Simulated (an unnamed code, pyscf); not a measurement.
`[NH3]` + `[NH]` [triplet] → `[NH][NH2]` [doublet] + `[H]` [doublet], a substitution at N on the triplet surface: H–N broken, N–N formed. Structures and frequencies: ωB97X-D3(BJ)/def2-SVP in PySCF. Wave-function energies: unnamed code, frozen core, RHF or UHF references. In kcal/mol, from the separated reactants.

| level | barrier | reaction energy |
|---|---|---|
| B3LYP-D3(BJ)/def2-TZVP | 51.76 | +28.90 |
| PBE0-D3(BJ)/def2-TZVP | 51.64 | +25.52 |
| CCSD(T)/cc-pV(D+d)Z | 59.58 | +36.02 |
| CCSDT(Q)/cc-pV(D+d)Z | ___ | ___ |
| CCSD(T)/cc-pV(T+d)Z | 59.80 | +35.35 |
| CCSD(T)/cc-pV(Q+d)Z | ___ | +33.97 |

Task: Fill in the missing entries.

Result: 
- CCSDT(Q)/cc-pV(D+d)Z, barrier: 58.91
- CCSDT(Q)/cc-pV(D+d)Z, reaction energy: +35.82
- CCSD(T)/cc-pV(Q+d)Z, barrier: 59.36

In cc-pV(D+d)Z, going from CCSD(T) to CCSDT(Q) shifts the barrier by -0.68 and the reaction energy by -0.20 kcal/mol. With HF in the quadruple-zeta basis and the correlation energy extrapolated as X⁻³ from X = 3, 4, CCSD(T) gives 58.76 and +33.01; adding the double-zeta shift gives ΔE‡ = 58.08 and ΔE = +32.82 kcal/mol, without core correlation, relativity or geometry relaxation at these levels. On the reactant side the descent ends in a complex, 4.92 kcal/mol under the separated species and 62.24 kcal/mol under the saddle at ωB97X-D3(BJ)/def2-TZVP. At ωB97X-D3(BJ) the barrier from the zero used here is 57.32 kcal/mol. •HN–NH₂ + H• also meet on a surface of lower spin, which isn't treated here. This is the saddle that the search found; another between the same sides may lie lower. The angle at the attacked N is 161°. A UHF reference is spin-contaminated (<S²> up to 2.13), which harms MP2 most.
